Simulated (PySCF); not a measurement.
Donors bound to Ga(H)3. All species are isolated molecules in the gas phase. One relaxed conformer stands for each flexible species; it need not be the lowest. Strings in code marks are SMILES.

Calculation: PySCF with ωB97X-D3(BJ)/def2-TZVP // PBE0-D3(BJ)/def2-SVP. Excitations are Tamm–Dancoff values on a coarser integration grid. The basis has no diffuse functions, so Rydberg states are missing or too high.

```json
[
 {"species": "adduct with H2O ([Ga(H)3(H2O)])", "S1 excitation (TDA) (eV)": "[?]", "HOMO–LUMO gap (eV)": "11.46", "S1 oscillator strength": "[?]"},
 {"species": "adduct with CH3CN", "S1 excitation (TDA) (eV)": "7.12", "HOMO–LUMO gap (eV)": "11.49", "S1 oscillator strength": "0.000"},
 {"species": "free base H2S (`S`)", "S1 excitation (TDA) (eV)": "–", "HOMO–LUMO gap (eV)": "12.71", "S1 oscillator strength": "–"},
 {"species": "adduct with S(CH3)2", "S1 excitation (TDA) (eV)": "6.50", "HOMO–LUMO gap (eV)": "12.20", "S1 oscillator strength": "0.002"}
]
```

Question: Complete the blanks.

Answer: 
- adduct with H2O ([Ga(H)3(H2O)]), S1 excitation (TDA) (eV): 6.40
- adduct with H2O ([Ga(H)3(H2O)]), S1 oscillator strength: 0.003
